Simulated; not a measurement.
We consider zinc-blende CuCl, described by r²SCAN (plane waves, PAW).

Run with plane-wave cutoff 600 eV, 12×12×12 k mesh, finite displacements, no spin polarisation, scalar-relativistic PAW data made under PBE.

The cell has the measured lattice parameters. Conventional cell: a = 5.4140 Å, b = 5.4140 Å, c = 5.4140 Å, α = 90.00°, β = 90.00°, γ = 90.00°.

CuCl is modelled in the cubic space group F-43m (No. 216), the zinc blende structure, Pearson symbol cF8. Cell: a = b = c = 5.4140 Å, α = β = γ = 90.00°. Cu on 4a has 4 Cl at 2.344 Å (tetrahedral). Cl on 4c has 4 Cu at 2.344 Å (tetrahedral). (Neighbours: up to the widest gap in distance over summed covalent radii, below 1.35, at either atom; cation-cation and far metal-metal contacts left out.)
(The calculation used a cell of 2 atoms; values per cell refer to that cell.)

Harmonic phonon frequencies (cm⁻¹; i marks an imaginary mode; at Γ without the LO shift):

```json
[
 {"q point": "Γ", "frequencies": "0 0 0 137 137 137"},
 {"q point": "X", "frequencies": "37 37 110 209 209 233"},
 {"q point": "L", "frequencies": "33 33 101 174 174 243"}
]
```

With the long-range field the LO mode at Γ lies at 181 cm⁻¹.

No imaginary mode appears at these points.

Note: the cell isn't this level's own, so it is under some stress, which shifts stiffness and frequencies.
